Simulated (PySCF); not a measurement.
Isomers of C6H10.

All values: CAM-B3LYP/def2-SVPD (PySCF) at PBE0-D3(BJ)/def2-SVP geometries, gas phase, one conformer each. Core orbitals are frozen in the response; Δα² is half the sum of the squared differences of the principal polarisabilities. Dipoles and anisotropies that the point group forbids are given as zero.

(1) Rank by HOMO energy, lowest first.
A. `[C@H]12CC[C@H]1CC2`
B. `[CH3:1]/[CH:2]=[CH:3]\[CH:4]=[CH:5]\[CH3:6]` with C2–C3–C4–C5 180°
C. `[CH2:1]=[CH:2][CH:3]1[CH2:4][CH2:5][CH2:6]1` with C1–C2–C3–C4 -128°, C2–C3–C4–C5 -142°, C3–C4–C5–C6 20°, C4–C5–C6–C3 -20°, C2–C3–C6–C5 142°
D. `[CH2:1]=[C:2]1[CH2:3][CH:4]([CH3:5])[CH2:6]1` with C1–C2–C3–C4 -161°, C2–C3–C4–C5 -134°, C3–C4–C6–C2 13°, C1–C2–C6–C4 161°
E. `C1C[C@H]2C[C@@H]1C2`
F. `[CH:1]1=[CH:2][CH2:3][CH2:4][CH2:5][CH2:6]1` with C1–C2–C3–C4 14°, C2–C3–C4–C5 -44°, C3–C4–C5–C6 60°, C4–C5–C6–C1 -44°

(2) Rank by dipole moment, highest first.
A. `[CH2:1]=[CH:2][CH:3]1[CH2:4][CH2:5][CH2:6]1` with C1–C2–C3–C4 -128°, C2–C3–C4–C5 -142°, C3–C4–C5–C6 20°, C4–C5–C6–C3 -20°, C2–C3–C6–C5 142°
B. `[CH2:1]=[C:2]([CH3:3])[CH:4]1[CH2:5][CH2:6]1` with C1–C2–C4–C5 20°
C. `[CH2:1]1[CH2:2][C@@H:3]2[CH2:4][C@@H:5]2[CH2:6]1` with C6–C1–C2–C3 30°, C1–C2–C3–C4 46°, C2–C3–C4–C5 -96°, C3–C4–C5–C6 96°
D. `[CH2:1]1[CH2:2][CH:3]1[CH:4]1[CH2:5][CH2:6]1` with C2–C3–C4–C5 109°

(3) Rank by HOMO–LUMO gap, lowest first.
A. `C1C[C@H]2C[C@@H]1C2`
B. `[CH2:1]=[C:2]1[CH2:3][CH:4]([CH3:5])[CH2:6]1` with C1–C2–C3–C4 -161°, C2–C3–C4–C5 -134°, C3–C4–C6–C2 13°, C1–C2–C6–C4 161°
C. `C1C[C@H]2CC[C@@H]12`
D. `[CH2:1]1[CH2:2][CH:3]1[CH:4]1[CH2:5][CH2:6]1` with C2–C3–C4–C5 109° (bicyclopropyl)
E. `[CH3:1]/[CH:2]=[CH:3]\[CH:4]=[CH:5]\[CH3:6]` with C2–C3–C4–C5 180°
F. `[CH2:1]=[C:2]1[CH2:3][CH2:4][CH2:5][CH2:6]1` with C1–C2–C3–C4 167°, C2–C3–C4–C5 32°, C3–C4–C5–C6 -40°, C4–C5–C6–C2 32° (methylenecyclopentane)

Results:

(1) E (-9.89 eV), A (-9.06 eV), C (-8.59 eV), D (-8.32 eV), F (-8.17 eV), B (-7.38 eV).

(2) B (0.57 D), A (0.36 D), C (0.18 D), D (0.00 D).

(3) E (7.97 eV), F (9.50 eV), B (9.65 eV), D (10.28 eV), C (10.60 eV), A (11.34 eV).

All values together:

| SMILES | μ (D) | HOMO (eV) | LUMO (eV) | α (Å³) | Δα (Å³) | ΔSCF removal energy (eV) |
| --- | --- | --- | --- | --- | --- | --- |
| C=CC1CCC1 | 0.36 | -8.59 | 1.30 | 10.70 | 4.21 | 9.41 |
| C=C(C)C1CC1 | 0.57 | -8.26 | 1.38 | 10.53 | 2.95 | 9.02 |
| C1C[C@H]2C[C@@H]1C2 | 0.06 | -9.89 | 1.44 | 9.70 | 0.47 | 10.72 |
| C1CC1C1CC1 | 0.00 | -8.62 | 1.66 | 10.07 | 2.47 | 9.37 |
| C=C1CC(C)C1 | 0.69 | -8.32 | 1.33 | 10.71 | 4.58 | 9.15 |
| C1=CCCCC1 | 0.33 | -8.17 | 1.37 | 10.22 | 3.05 | 9.01 |
| C#CC(C)(C)C | 0.69 | -9.04 | 1.28 | 10.65 | 3.05 | 9.98 |
| C=C1CCCC1 | 0.67 | -8.19 | 1.30 | 10.41 | 3.77 | 9.01 |
| C1C[C@@H]2C[C@@H]2C1 | 0.18 | -8.96 | 1.48 | 9.70 | 1.06 | 9.75 |
| C/C=C\C=C\C | 0.31 | -7.38 | 0.59 | 12.38 | 10.16 | 8.10 |
| C=C/C=C\CC | 0.55 | -7.72 | 0.32 | 12.10 | 8.92 | 8.46 |
| C1C[C@H]2CC[C@@H]12 | 0.16 | -9.06 | 1.54 | 9.74 | 1.33 | 9.81 |

Conformers: `[CH2:1]=[CH:2][CH:3]1[CH2:4][CH2:5][CH2:6]1` with C1–C2–C3–C4 -128°, C2–C3–C4–C5 -142°, C3–C4–C5–C6 20°, C4–C5–C6–C3 -20°, C2–C3–C6–C5 142°; `[CH2:1]=[C:2]([CH3:3])[CH:4]1[CH2:5][CH2:6]1` with C1–C2–C4–C5 20°; `[CH2:1]1[CH2:2][CH:3]1[CH:4]1[CH2:5][CH2:6]1` with C2–C3–C4–C5 109°; `[CH2:1]=[C:2]1[CH2:3][CH:4]([CH3:5])[CH2:6]1` with C1–C2–C3–C4 -161°, C2–C3–C4–C5 -134°, C3–C4–C6–C2 13°, C1–C2–C6–C4 161°; `[CH:1]1=[CH:2][CH2:3][CH2:4][CH2:5][CH2:6]1` with C1–C2–C3–C4 14°, C2–C3–C4–C5 -44°, C3–C4–C5–C6 60°, C4–C5–C6–C1 -44°; `[CH2:1]=[C:2]1[CH2:3][CH2:4][CH2:5][CH2:6]1` with C1–C2–C3–C4 167°, C2–C3–C4–C5 32°, C3–C4–C5–C6 -40°, C4–C5–C6–C2 32°; `[CH2:1]1[CH2:2][C@@H:3]2[CH2:4][C@@H:5]2[CH2:6]1` with C6–C1–C2–C3 30°, C1–C2–C3–C4 46°, C2–C3–C4–C5 -96°, C3–C4–C5–C6 96°; `[CH3:1]/[CH:2]=[CH:3]\[CH:4]=[CH:5]\[CH3:6]` with C2–C3–C4–C5 180°; `[CH2:1]=[CH:2]/[CH:3]=[CH:4]\[CH2:5][CH3:6]` with C1–C2–C3–C4 180°, C3–C4–C5–C6 114°.

Problem. By how much does the ΔSCF value exceed −ε(HOMO) over the species that have both?

Solution. By 0.71 to 0.93 eV, 0.80 eV on average, over 12 species.

Cost: 12 timed runs behind this (TDDFT CAM-B3LYP/def2-SVPD; inputs of 16 atoms) took 50 s to 3.3 min of wall time each (median 72 s), on one thread of Arm Neoverse V1 or Intel Xeon Platinum 8259CL (where recorded). Some hosts were shared, so the times are rough.
